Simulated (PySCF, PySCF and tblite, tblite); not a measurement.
# 1-isopropylhydrazine (C₃H₁₀N₂): a scan of pyramidal angle, part 2 of 4

PySCF and tblite. Atoms count from 0. The steps go on from the part before.

## (10) Shieldings, coordinate held at 35.3: PBE0/pcSseg-1

Job settings and geometry (Å):

```
{"job": {"kind": "nmr", "xc": "PBE0", "basis": "pcSseg-1", "every": 1, "pop": false}, "charge": 0, "multiplicity": 1}
C     -1.608052    -0.137953    -0.604373
C     -0.128250     0.137512    -0.361624
C      0.070381     1.440426     0.406193
N      0.422795    -0.955716     0.430561
N      1.836365    -0.855497     0.536488
H     -2.060905     0.693576    -1.137715
H     -2.115495    -0.264275     0.348729
H     -1.745252    -1.042727    -1.194587
H      0.391475     0.220208    -1.336238
H     -0.290162     2.283342    -0.177370
H      1.125903     1.576412     0.621369
H     -0.472415     1.395695     1.346016
H      0.127565    -1.849443     0.028046
H      2.129157    -1.409802     1.334877
H      2.315719    -1.211071    -0.295041
```

Log:

```text
coarse grid: 11584 points
cycle   1  E = -229.4289008579  dE =  3.597e-01  |g| = 4.348e-01  |ddm| = 3.193e+00
cycle   2  E = -229.4249651000  dE =  3.936e-03  |g| = 4.617e-01  |ddm| = 8.048e-01
cycle   3  E = -229.4766365238  dE = -5.167e-02  |g| = 4.236e-02  |ddm| = 4.161e-01
cycle   4  E = -229.4769468699  dE = -3.103e-04  |g| = 1.602e-02  |ddm| = 4.377e-02
cycle   5  E = -229.4769993480  dE = -5.248e-05  |g| = 4.993e-03  |ddm| = 1.755e-02
cycle   6  E = -229.4770047502  dE = -5.402e-06  |g| = 8.678e-04  |ddm| = 4.407e-03
final grid: 109328 points
cycle   7  E = -229.5026218078  dE = -3.206e-05  |g| = 9.075e-03  |ddm| = 2.519e-02
cycle   8  E = -229.5026140613  dE =  7.746e-06  |g| = 1.083e-02  |ddm| = 1.616e-02
cycle   9  E = -229.5026416594  dE = -2.760e-05  |g| = 4.929e-04  |ddm| = 8.968e-03
cycle  10  E = -229.5026417048  dE = -4.542e-08  |g| = 1.881e-04  |ddm| = 5.487e-04
cycle  11  E = -229.5026417127  dE = -7.902e-09  |g| = 3.906e-05  |ddm| = 1.864e-04
cycle  12  E = -229.5026417131  dE = -3.251e-10  |g| = 1.315e-05  |ddm| = 4.800e-05
converged SCF energy = -229.5026417131

GIAO shielding tensors (ppm)
atom      isotropic    diamagn.    paramagn.     s11        s22        s33       span
  0 C      163.768     247.677     -83.909    148.769    153.285    189.250     40.481
  1 C      131.109     243.245    -112.136    116.426    121.724    155.177     38.752
  2 C      163.917     246.854     -82.937    144.250    160.225    187.275     43.025
  3 N      161.023     317.175    -156.153    122.588    164.237    196.242     73.654
  4 N      184.664     309.712    -125.048    140.082    163.267    250.644    110.562
  5 H       30.604      29.821       0.783     26.357     28.489     36.965     10.608
  6 H       30.846      30.291       0.555     27.629     28.776     36.135      8.506
  7 H       30.833      30.470       0.364     26.571     28.476     37.454     10.883
  8 H       28.998      31.911      -2.913     26.106     27.375     33.512      7.405
  9 H       31.067      30.153       0.914     27.065     28.675     37.460     10.396
 10 H       29.195      29.405      -0.209     24.123     29.117     34.345     10.223
 11 H       31.188      30.243       0.945     28.176     28.647     36.740      8.564
 12 H       29.238      34.050      -4.812     19.490     32.440     35.783     16.293
 13 H       28.576      29.855      -1.279     21.700     26.250     37.777     16.077
 14 H       29.229      30.098      -0.869     22.608     26.733     38.346     15.739
```

Wall time 7.9 s (1 thread of Intel Xeon 6975P-C, shared host); peak memory 0.68 GiB.

This run: HOMO -6.47 eV, LUMO 1.33 eV; dipole 2.04 D.

## (11) Shieldings, coordinate held at 13.4: PBE0/pcSseg-1

Job settings and geometry (Å):

```
{"job": {"kind": "nmr", "xc": "PBE0", "basis": "pcSseg-1", "every": 1, "pop": false}, "charge": 0, "multiplicity": 1}
C     -1.617156    -0.125197    -0.618170
C     -0.132616     0.116884    -0.372447
C      0.092582     1.403217     0.416790
N      0.399046    -1.003887     0.401455
N      1.787472    -0.981104     0.502432
H     -2.053602     0.718115    -1.146418
H     -2.128751    -0.248351     0.332968
H     -1.769400    -1.022607    -1.215469
H      0.386887     0.206391    -1.346452
H     -0.280163     2.260229    -0.137920
H      1.153791     1.535919     0.607652
H     -0.424724     1.341797     1.370070
H      0.054345    -1.883581     0.004304
H      2.168997    -1.119110     1.416878
H      2.363503    -1.177416    -0.301257
```

Log:

```text
coarse grid: 11584 points
cycle   1  E = -229.4247421251  dE =  4.013e-01  |g| = 4.295e-01  |ddm| = 3.209e+00
cycle   2  E = -229.4194570675  dE =  5.285e-03  |g| = 4.658e-01  |ddm| = 7.727e-01
cycle   3  E = -229.4715604249  dE = -5.210e-02  |g| = 3.435e-02  |ddm| = 4.016e-01
cycle   4  E = -229.4717408923  dE = -1.805e-04  |g| = 1.584e-02  |ddm| = 3.726e-02
cycle   5  E = -229.4717930207  dE = -5.213e-05  |g| = 4.291e-03  |ddm| = 1.665e-02
cycle   6  E = -229.4717969644  dE = -3.944e-06  |g| = 8.203e-04  |ddm| = 3.896e-03
final grid: 109328 points
cycle   7  E = -229.4980454818  dE = -3.219e-05  |g| = 9.017e-03  |ddm| = 2.711e-02
cycle   8  E = -229.4980386234  dE =  6.858e-06  |g| = 1.059e-02  |ddm| = 1.579e-02
cycle   9  E = -229.4980649766  dE = -2.635e-05  |g| = 4.437e-04  |ddm| = 8.701e-03
cycle  10  E = -229.4980650120  dE = -3.540e-08  |g| = 1.869e-04  |ddm| = 5.247e-04
cycle  11  E = -229.4980650197  dE = -7.675e-09  |g| = 3.955e-05  |ddm| = 1.812e-04
cycle  12  E = -229.4980650200  dE = -3.061e-10  |g| = 1.385e-05  |ddm| = 4.536e-05
converged SCF energy = -229.4980650200

GIAO shielding tensors (ppm)
atom      isotropic    diamagn.    paramagn.     s11        s22        s33       span
  0 C      164.411     247.845     -83.434    149.685    154.309    189.238     39.553
  1 C      129.184     243.418    -114.234    111.812    120.139    155.600     43.788
  2 C      163.845     247.213     -83.368    144.063    160.146    187.325     43.261
  3 N      166.374     316.012    -149.638    119.978    180.502    198.642     78.664
  4 N      202.509     313.753    -111.244    139.260    191.753    276.513    137.253
  5 H       30.647      29.876       0.771     26.360     28.521     37.060     10.700
  6 H       30.889      30.325       0.564     27.625     28.832     36.210      8.584
  7 H       30.832      30.439       0.393     26.544     28.528     37.423     10.879
  8 H       29.084      32.043      -2.959     26.251     27.563     33.439      7.188
  9 H       31.048      30.348       0.700     27.038     28.690     37.417     10.379
 10 H       29.392      30.039      -0.648     24.624     29.090     34.460      9.836
 11 H       31.213      30.498       0.715     28.215     28.675     36.748      8.533
 12 H       28.992      33.147      -4.155     18.684     31.984     36.309     17.625
 13 H       28.734      30.779      -2.045     21.937     25.483     38.783     16.846
 14 H       29.525      30.734      -1.209     22.558     26.750     39.267     16.709
```

It took 8.4 s on 1 thread of Intel Xeon 6975P-C, shared host; peak memory 0.67 GiB.

This run: HOMO -6.41 eV, LUMO 1.54 eV; dipole 1.39 D.

## (12) Shieldings, coordinate held at -13.6: PBE0/pcSseg-1

Job settings and geometry (Å):

```
{"job": {"kind": "nmr", "xc": "PBE0", "basis": "pcSseg-1", "every": 1, "pop": false}, "charge": 0, "multiplicity": 1}
C     -1.612975    -0.112058    -0.627084
C     -0.126445     0.093697    -0.362506
C      0.113446     1.370880     0.439825
N      0.375266    -1.049692     0.407429
N      1.760012    -1.130964     0.511411
H     -2.024670     0.741986    -1.158718
H     -2.138994    -0.226695     0.317116
H     -1.776858    -1.004831    -1.227838
H      0.405417     0.180052    -1.331620
H     -0.278784     2.233211    -0.093197
H      1.177669     1.519408     0.607331
H     -0.381620     1.292182     1.404098
H      0.017714    -1.914757     0.002397
H      2.163103    -0.813328     1.370545
H      2.334802    -1.147901    -0.317677
```

Log:

```text
coarse grid: 11584 points
cycle   1  E = -229.4255309935  dE =  3.946e-01  |g| = 4.251e-01  |ddm| = 3.205e+00
cycle   2  E = -229.4214038675  dE =  4.127e-03  |g| = 4.564e-01  |ddm| = 7.589e-01
cycle   3  E = -229.4714163406  dE = -5.001e-02  |g| = 3.357e-02  |ddm| = 3.922e-01
cycle   4  E = -229.4715875641  dE = -1.712e-04  |g| = 1.486e-02  |ddm| = 3.448e-02
cycle   5  E = -229.4716316736  dE = -4.411e-05  |g| = 4.536e-03  |ddm| = 1.623e-02
cycle   6  E = -229.4716360980  dE = -4.424e-06  |g| = 7.794e-04  |ddm| = 4.062e-03
final grid: 109328 points
cycle   7  E = -229.4982250791  dE = -3.345e-05  |g| = 9.219e-03  |ddm| = 2.824e-02
cycle   8  E = -229.4982183670  dE =  6.712e-06  |g| = 1.072e-02  |ddm| = 1.607e-02
cycle   9  E = -229.4982453997  dE = -2.703e-05  |g| = 4.222e-04  |ddm| = 8.817e-03
cycle  10  E = -229.4982454312  dE = -3.148e-08  |g| = 1.893e-04  |ddm| = 5.157e-04
cycle  11  E = -229.4982454390  dE = -7.834e-09  |g| = 4.173e-05  |ddm| = 1.848e-04
cycle  12  E = -229.4982454394  dE = -3.405e-10  |g| = 1.379e-05  |ddm| = 4.684e-05
converged SCF energy = -229.4982454394

GIAO shielding tensors (ppm)
atom      isotropic    diamagn.    paramagn.     s11        s22        s33       span
  0 C      164.358     248.001     -83.643    148.126    155.824    189.124     40.998
  1 C      127.253     244.060    -116.807    104.777    120.800    156.182     51.405
  2 C      163.900     247.902     -84.003    144.015    160.548    187.136     43.121
  3 N      165.992     316.011    -150.019    117.605    181.549    198.821     81.216
  4 N      203.177     314.219    -111.043    135.868    195.136    278.526    142.658
  5 H       30.671      30.010       0.661     26.366     28.540     37.107     10.741
  6 H       30.823      30.390       0.433     27.548     28.816     36.104      8.556
  7 H       30.810      30.502       0.308     26.515     28.525     37.391     10.876
  8 H       29.177      32.380      -3.203     26.672     27.507     33.351      6.679
  9 H       30.968      30.610       0.358     26.940     28.681     37.282     10.341
 10 H       29.902      30.959      -1.057     25.363     29.158     35.185      9.822
 11 H       31.136      30.758       0.378     28.176     28.634     36.599      8.422
 12 H       29.012      33.022      -4.010     18.701     31.783     36.550     17.849
 13 H       28.669      31.164      -2.495     22.346     25.383     38.277     15.931
 14 H       29.658      31.160      -1.502     22.921     26.804     39.249     16.329
```

It took 8.2 s on 1 thread of Intel Xeon 6975P-C, shared host; peak memory 0.67 GiB.

This run: HOMO -6.40 eV, LUMO 1.52 eV; dipole 1.23 D.

## (13) Shieldings, coordinate held at -35.5: PBE0/pcSseg-1

Job settings and geometry (Å):

```
{"job": {"kind": "nmr", "xc": "PBE0", "basis": "pcSseg-1", "every": 1, "pop": false}, "charge": 0, "multiplicity": 1}
C     -1.592110    -0.109271    -0.632445
C     -0.106349     0.061303    -0.338006
C      0.140781     1.340431     0.462065
N      0.350112    -1.090116     0.437699
N      1.753378    -1.243309     0.537774
H     -1.974405     0.759345    -1.162258
H     -2.136894    -0.222262     0.301115
H     -1.765265    -0.991340    -1.245973
H      0.446192     0.133051    -1.299162
H     -0.254175     2.200633    -0.072262
H      1.204446     1.501222     0.625590
H     -0.350402     1.262794     1.428334
H     -0.013796    -1.947000     0.026885
H      2.096079    -0.596616     1.242498
H      2.225616    -1.026476    -0.346716
```

Log:

```text
coarse grid: 11584 points
cycle   1  E = -229.4325211832  dE =  3.575e-01  |g| = 4.220e-01  |ddm| = 3.186e+00
cycle   2  E = -229.4310596886  dE =  1.461e-03  |g| = 4.377e-01  |ddm| = 7.707e-01
cycle   3  E = -229.4774674148  dE = -4.641e-02  |g| = 3.942e-02  |ddm| = 3.941e-01
cycle   4  E = -229.4777304597  dE = -2.630e-04  |g| = 1.450e-02  |ddm| = 3.920e-02
cycle   5  E = -229.4777700616  dE = -3.960e-05  |g| = 5.372e-03  |ddm| = 1.704e-02
cycle   6  E = -229.4777761506  dE = -6.089e-06  |g| = 8.488e-04  |ddm| = 4.611e-03
final grid: 109328 points
cycle   7  E = -229.5037597815  dE = -3.594e-05  |g| = 9.077e-03  |ddm| = 2.750e-02
cycle   8  E = -229.5037533253  dE =  6.456e-06  |g| = 1.053e-02  |ddm| = 1.617e-02
cycle   9  E = -229.5037797651  dE = -2.644e-05  |g| = 4.320e-04  |ddm| = 8.852e-03
cycle  10  E = -229.5037797983  dE = -3.315e-08  |g| = 2.032e-04  |ddm| = 5.682e-04
cycle  11  E = -229.5037798070  dE = -8.760e-09  |g| = 4.606e-05  |ddm| = 1.938e-04
cycle  12  E = -229.5037798074  dE = -3.976e-10  |g| = 1.481e-05  |ddm| = 4.636e-05
converged SCF energy = -229.5037798074

GIAO shielding tensors (ppm)
atom      isotropic    diamagn.    paramagn.     s11        s22        s33       span
  0 C      163.711     248.087     -84.376    145.088    156.872    189.173     44.085
  1 C      126.145     244.889    -118.744     99.236    122.613    156.586     57.349
  2 C      164.206     248.548     -84.342    143.585    161.493    187.541     43.956
  3 N      162.636     317.277    -154.641    119.163    172.425    196.322     77.159
  4 N      180.855     313.896    -133.040    117.759    173.200    251.608    133.849
  5 H       30.671      30.167       0.504     26.327     28.596     37.090     10.763
  6 H       30.686      30.459       0.227     27.446     28.691     35.921      8.475
  7 H       30.722      30.576       0.146     26.462     28.413     37.291     10.828
  8 H       29.274      32.737      -3.463     26.752     27.614     33.456      6.703
  9 H       30.891      30.816       0.075     26.822     28.698     37.154     10.332
 10 H       30.199      31.515      -1.316     25.627     29.300     35.669     10.042
 11 H       31.044      30.905       0.140     28.063     28.515     36.554      8.491
 12 H       29.309      33.383      -4.073     19.763     31.647     36.518     16.755
 13 H       28.436      31.288      -2.852     22.674     26.303     36.332     13.659
 14 H       29.839      31.277      -1.437     24.091     27.480     37.946     13.855
```

Run time: 8.1 s. Hardware: 1 thread of Intel Xeon 6975P-C, shared host; peak memory 0.68 GiB.

In short: HOMO -6.65 eV, LUMO 1.33 eV; dipole 1.82 D.

## (14) Couplings, coordinate held at 43: B3LYP/pcJ-1+6-31G*

Job settings and geometry (Å):

```
{"job": {"kind": "j", "xc": "B3LYP", "basis": {"default": "6-31G*", "H": "pcJ-1", "N": "pcJ-1"}, "nuclei": ["H", "N"], "every": 2, "pop": false}, "charge": 0, "multiplicity": 1}
C     -1.602267    -0.147679    -0.597769
C     -0.125756     0.146372    -0.356268
C      0.060906     1.456447     0.401671
N      0.436211    -0.934943     0.443711
N      1.870233    -0.812086     0.554937
H     -2.064885     0.675668    -1.135372
H     -2.107164    -0.275130     0.356418
H     -1.728661    -1.057568    -1.182719
H      0.393870     0.226664    -1.330848
H     -0.306784     2.291845    -0.188146
H      1.115176     1.603088     0.615898
H     -0.481241     1.413585     1.341770
H      0.169868    -1.832511     0.035232
H      2.090005    -1.502606     1.275948
H      2.274010    -1.250855    -0.284394
```

Log:

```text
coarse grid: 11584 points
cycle   1  E = -229.7715966676  dE =  3.047e-01  |g| = 5.010e-01  |ddm| = 2.877e+00
cycle   2  E = -229.7494636484  dE =  2.213e-02  |g| = 5.862e-01  |ddm| = 9.936e-01
cycle   3  E = -229.8348847955  dE = -8.542e-02  |g| = 5.426e-02  |ddm| = 5.474e-01
cycle   4  E = -229.8353373479  dE = -4.526e-04  |g| = 2.352e-02  |ddm| = 5.602e-02
cycle   5  E = -229.8354537097  dE = -1.164e-04  |g| = 6.074e-03  |ddm| = 2.289e-02
cycle   6  E = -229.8354615278  dE = -7.818e-06  |g| = 1.256e-03  |ddm| = 5.057e-03
final grid: 109328 points
cycle   7  E = -229.8235306917  dE = -4.903e-05  |g| = 7.767e-03  |ddm| = 2.279e-02
cycle   8  E = -229.8235218150  dE =  8.877e-06  |g| = 9.921e-03  |ddm| = 1.444e-02
cycle   9  E = -229.8235454529  dE = -2.364e-05  |g| = 5.084e-04  |ddm| = 8.283e-03
cycle  10  E = -229.8235454841  dE = -3.122e-08  |g| = 3.147e-04  |ddm| = 5.671e-04
cycle  11  E = -229.8235455052  dE = -2.110e-08  |g| = 5.458e-05  |ddm| = 2.545e-04
cycle  12  E = -229.8235455057  dE = -5.575e-10  |g| = 1.864e-05  |ddm| = 5.580e-05
converged SCF energy = -229.8235455057

Indirect spin-spin couplings (Hz)
  i      j    bonds     total        FC       PSO       DSO        SD
  3 N    4 N    1     -9.396   -11.310     0.952     0.032     0.930
  3 N    5 H    3     -8.219    -8.299    -0.085     0.177    -0.012
  3 N    6 H    3     -1.745    -1.755     0.036    -0.058     0.031
  3 N    7 H    3     -1.210    -1.168    -0.055    -0.014     0.027
  3 N    8 H    2      0.422     0.330     0.020     0.061     0.011
  3 N    9 H    3     -7.348    -7.482    -0.039     0.181    -0.008
  3 N   10 H    3     -1.478    -1.470    -0.011    -0.027     0.030
  3 N   11 H    3     -1.228    -1.291     0.104    -0.041     0.001
  3 N   12 H    1    -64.555   -61.805    -2.241    -0.397    -0.112
  3 N   13 H    2     -1.769    -1.575    -0.350     0.072     0.084
  3 N   14 H    2     -0.463    -0.288    -0.399     0.135     0.089
  4 N    5 H    4     -1.079    -1.128    -0.092     0.145    -0.004
  4 N    6 H    4      0.251     0.228    -0.077     0.125    -0.024
  4 N    7 H    4      0.275     0.259    -0.084     0.113    -0.014
  4 N    8 H    3     -3.814    -3.756    -0.068    -0.024     0.034
  4 N   11 H    4      0.246     0.203    -0.019     0.048     0.014
  4 N   12 H    2      1.190     1.243    -0.371     0.205     0.112
  4 N   13 H    1    -60.506   -58.004    -2.224    -0.226    -0.052
  4 N   14 H    1    -49.496   -46.835    -2.425    -0.243     0.007
  5 H    6 H    2    -14.112   -13.554     2.050    -2.608         -
  5 H    7 H    2    -14.126   -13.601     2.097    -2.622         -
  5 H    8 H    3      2.243     2.387     0.235    -0.379         -
  5 H    9 H    4      0.390     0.066    -0.869     1.193         -
  5 H   11 H    4     -0.413    -0.241     0.256    -0.428         -
  5 H   12 H    4     -0.837    -0.311     1.172    -1.698         -
  5 H   14 H    5     -0.455    -0.174     0.900    -1.181         -
  6 H    7 H    2    -12.915   -12.387     2.015    -2.543         -
  6 H    8 H    3     12.092    13.039     1.840    -2.787         -
  6 H    9 H    4     -0.516    -0.246     0.486    -0.757         -
  6 H   10 H    4     -0.764    -0.271     1.066    -1.560         -
  6 H   12 H    4     -0.177    -0.157    -0.023     0.004         -
  6 H   13 H    5     -0.187    -0.081     0.884    -0.989         -
  7 H    8 H    3      4.065     4.190     0.125    -0.250         -
  7 H    9 H    4     -0.402     0.094     1.049    -1.546         -
  7 H   10 H    4      2.883     3.414     1.329    -1.860         -
  7 H   11 H    4     -0.628    -0.119     1.127    -1.636         -
  8 H    9 H    3      2.399     2.461     0.108    -0.169         -
  8 H   10 H    3      3.453     3.598     0.126    -0.271         -
  8 H   11 H    3     11.165    12.106     1.835    -2.776         -
  8 H   12 H    3      1.549     1.722     0.671    -0.843         -
  8 H   13 H    4     -0.853    -0.716     2.130    -2.267         -
  8 H   14 H    4      0.976     0.815    -0.882     1.043         -
  9 H   10 H    2    -13.514   -12.957     2.050    -2.608         -
  9 H   11 H    2    -12.921   -12.371     2.050    -2.600         -
  9 H   12 H    4      2.272     2.718     1.739    -2.186         -
  9 H   13 H    5     -0.339    -0.019     1.477    -1.797         -
  9 H   14 H    5     -0.426    -0.139     1.052    -1.338         -
 10 H   11 H    2    -14.247   -13.716     1.882    -2.413         -
 10 H   12 H    4     -0.653    -0.422     2.085    -2.316         -
 11 H   12 H    4     -0.401    -0.199     1.653    -1.855         -
 11 H   14 H    5     -0.307    -0.073     1.553    -1.788         -
 12 H   13 H    3      0.108     0.251     0.869    -1.012         -
 12 H   14 H    3      6.562     6.632    -0.052    -0.018         -
 13 H   14 H    2    -14.617   -15.007     3.831    -3.441         -
```

It took 18 s on 1 thread of Intel Xeon 6975P-C, shared host; peak memory 0.85 GiB.

This run: HOMO -6.20 eV, LUMO 0.93 eV; dipole 2.24 D.

(Part 2 of 4 ends here.)
